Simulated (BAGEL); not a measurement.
**HF/3-21G (density fitting with cc-pvqz-jkfit) run of H2SO4 (sulfuric acid)**

What is the energy change on altering one bond length of H2SO4 (sulfuric acid) at HF/3-21G (density fitting with cc-pvqz-jkfit)? 

Program for the calculation: BAGEL 1.2.2.

6 further runs of the same task are left out: 6 that didn't finish.

## 1. Starting point

H2SO4: 7 atoms, total charge 0, spin state singlet. SMILES: `O=S(=O)(O)O`. The shape is that of a PBE0-D4/def2-TZVP optimisation. This is one conformer, not always the lowest.

Bond lengths: O1–S2 1.409 Å, S2–O3 1.426 Å, S2–O4 1.579 Å, S2–O5 1.580 Å, O4–H6 0.966 Å, O5–H7 0.966 Å. Angles: O1–S2–O3 123.8°, O1–S2–O4 106.4°, O1–S2–O5 106.5°, O3–S2–O4 108.0°, O3–S2–O5 107.9°, O4–S2–O5 102.2°, S2–O4–H6 108.8°, S2–O5–H7 108.8°.

## 2. A single-point energy at HF/3-21G (density fitting with cc-pvqz-jkfit)

Contents of hf.json:

```json
{ "bagel": [

{
  "title": "molecule",
  "basis": "3-21g",
  "df_basis": "cc-pvqz-jkfit",
  "angstrom": true,
  "geometry": [
    { "atom": "O", "xyz": [       0.378560,      -1.582120,       0.852810 ] },
    { "atom": "S", "xyz": [      -0.025180,      -0.469810,       0.088090 ] },
    { "atom": "O", "xyz": [      -0.941220,      -0.546190,      -1.001730 ] },
    { "atom": "O", "xyz": [      -0.574200,       0.600630,       1.111480 ] },
    { "atom": "O", "xyz": [       1.296500,       0.218440,      -0.436390 ] },
    { "atom": "H", "xyz": [      -1.246070,       1.137720,       0.671090 ] },
    { "atom": "H", "xyz": [       1.111610,       0.641340,      -1.285360 ] }
  ]
},

{ "title": "hf" },

{ "title": "print", "file": "orbitals.molden", "orbitals": true }

]}
```

On the command line:

```bash
$ BAGEL_NUM_THREADS=1 BAGEL hf.json > hf.out
```

The program printed:

```text
* using 1 threads per process

  ===============================================================
  ===============================================================

  *** Geometry ***

  { "atom" : "O", "xyz" : [      0.715375,     -2.989773,      1.611577 ] },
  { "atom" : "S", "xyz" : [     -0.047583,     -0.887812,      0.166466 ] },
  { "atom" : "O", "xyz" : [     -1.778648,     -1.032150,     -1.892995 ] },
  { "atom" : "O", "xyz" : [     -1.085081,      1.135026,      2.100393 ] },
  { "atom" : "O", "xyz" : [      2.450030,      0.412792,     -0.824658 ] },
  { "atom" : "H", "xyz" : [     -2.354731,      2.149979,      1.268176 ] },
  { "atom" : "H", "xyz" : [      2.100638,      1.211957,     -2.428978 ] },

  Number of auxiliary basis functions:      674

  Since a DF basis is specified, we compute 2- and 3-index integrals:
    o Being stored without compression. Storage requirement is 0.015 GB

  Number of basis functions:       53
  Number of electrons      :       50

    * METHOD: MOLECULE                             0.41

  *** RHF ***

  === Nuclear Repulsion ===
   290.8838037208

      * DIIS with orbital gradients will be used.

  === RHF iteration (3-21g) ===
      0       -693.88150097          0.03396478           0.09
      1       -694.11930018          0.01897660           0.08
      2       -694.20434592          0.00185198           0.06
      3       -694.20548400          0.00092790           0.06
      4       -694.20578162          0.00017405           0.08
      5       -694.20580341          0.00004357           0.08
      6       -694.20580435          0.00002356           0.08
      7       -694.20580455          0.00000545           0.08
      8       -694.20580456          0.00000232           0.08
      9       -694.20580457          0.00000084           0.08
     10       -694.20580457          0.00000032           0.08
     11       -694.20580457          0.00000011           0.08
     12       -694.20580457          0.00000004           0.08
     13       -694.20580457          0.00000002           0.08
     14       -694.20580457          0.00000001           0.06
    * SCF iteration converged.

    * Permanent dipole moment:
           (    0.376003,    -1.712551,     0.892203) a.u.

    * METHOD: HF                                   1.31

    * METHOD: PRINT                                0.00

  ===============================================================
```

It took 1.9 s on 1 thread of Arm Neoverse V2, shared host; peak memory 0.1 GiB.

## 3. The distorted shape, same level

Contents of job.json:

```json
{ "bagel": [

{
  "title": "molecule",
  "basis": "3-21g",
  "df_basis": "cc-pvqz-jkfit",
  "angstrom": "true",
  "geometry": [
    { "atom": "O", "xyz": [       1.111397,      -1.521016,       1.724672 ] },
    { "atom": "S", "xyz": [       0.707657,      -0.408706,       0.959952 ] },
    { "atom": "O", "xyz": [      -0.941220,      -0.546190,      -1.001730 ] },
    { "atom": "O", "xyz": [       0.158637,       0.661734,       1.983342 ] },
    { "atom": "O", "xyz": [       2.029337,       0.279544,       0.435472 ] },
    { "atom": "H", "xyz": [      -0.513233,       1.198824,       1.542952 ] },
    { "atom": "H", "xyz": [       1.844447,       0.702444,      -0.413498 ] }
  ]
},

{
  "title": "hf",
  "charge": 0
},

{
  "title": "print",
  "file": "orbitals.molden",
  "orbitals": "true"
}

]}
```

On the command line:

```bash
$ BAGEL_NUM_THREADS=1 BAGEL job.json > job.out
```

The program printed:

```text
* using 1 threads per process

  ===============================================================
  ===============================================================

  *** Geometry ***

  { "atom" : "O", "xyz" : [      2.100236,     -2.874304,      3.259158 ] },
  { "atom" : "S", "xyz" : [      1.337278,     -0.772342,      1.814046 ] },
  { "atom" : "O", "xyz" : [     -1.778648,     -1.032150,     -1.892995 ] },
  { "atom" : "O", "xyz" : [      0.299780,      1.250496,      3.747973 ] },
  { "atom" : "O", "xyz" : [      3.834891,      0.528262,      0.822923 ] },
  { "atom" : "H", "xyz" : [     -0.969870,      2.265449,      2.915757 ] },
  { "atom" : "H", "xyz" : [      3.485500,      1.327427,     -0.781398 ] },

  Number of auxiliary basis functions:      674

  Since a DF basis is specified, we compute 2- and 3-index integrals:
    o Being stored without compression. Storage requirement is 0.015 GB

  Number of basis functions:       53
  Number of electrons      :       50

    * METHOD: MOLECULE                             0.37

  *** RHF ***

  === Nuclear Repulsion ===
   257.0025577431

      * DIIS with orbital gradients will be used.

  === RHF iteration (3-21g) ===
      0       -693.18183244          0.04472664           0.09
      1       -687.45490651          0.08264081           0.08
      2       -693.29721619          0.04128010           0.08
      3       -693.80567544          0.02262177           0.08
      4       -693.96901548          0.01679864           0.08
      5       -694.07837922          0.00885705           0.08
      6       -694.11588069          0.00337184           0.07
      7       -694.12177984          0.00043938           0.06
      8       -694.12190926          0.00018970           0.06
      9       -694.12193858          0.00009251           0.08
     10       -694.12194895          0.00006711           0.08
     11       -694.12195541          0.00006226           0.08
     12       -694.12196177          0.00005945           0.08
     13       -694.12197586          0.00005271           0.08
     14       -694.12201717          0.00002624           0.08
     15       -694.12202495          0.00001198           0.08
     16       -694.12202574          0.00000475           0.08
     17       -694.12202582          0.00000141           0.08
     18       -694.12202582          0.00000057           0.08
     19       -694.12202582          0.00000019           0.06
     20       -694.12202582          0.00000012           0.06
     21       -694.12202582          0.00000010           0.08
     22       -694.12202582          0.00000009           0.08
     23       -694.12202582          0.00000008           0.08
     24       -694.12202582          0.00000007           0.08
     25       -694.12202582          0.00000005           0.08
     26       -694.12202582          0.00000002           0.08
     27       -694.12202582          0.00000001           0.08
    * SCF iteration converged.

    * Permanent dipole moment:
           (    0.947193,    -1.572105,     1.548021) a.u.

    * METHOD: HF                                   2.35

    * METHOD: PRINT                                0.00

  ===============================================================
```

It took 2.9 s on 1 thread of Arm Neoverse V2, shared host; peak memory 0.099 GiB.

## 4. Summary of results

At HF/3-21G (density fitting with cc-pvqz-jkfit):

| quantity | value |
| --- | --- |
| first shape: total energy | -694.20580 Eh |
| first shape: dipole moment | 5.00 D |
| first shape: HOMO energy | -13.67 eV |
| first shape: LUMO energy | 4.72 eV |
| first shape: HOMO–LUMO gap | 18.38 eV |
| distorted shape: total energy | -694.12203 Eh |
| distorted shape: dipole moment | 6.10 D |
| distorted shape: HOMO energy | -11.27 eV |
| distorted shape: LUMO energy | 0.77 eV |
| distorted shape: HOMO–LUMO gap | 12.05 eV |
| energy change with the S2–O3 bond stretched from 1.426 to 2.566 Å | 2.280 eV |

**Reading.** With the S2–O3 bond stretched from 1.426 to 2.566 Å the energy rises by 2.28 eV (220 kJ/mol). The first shape isn't relaxed at this level, so the change isn't measured from a minimum. A restricted reference can't describe the breaking bond well at this length.
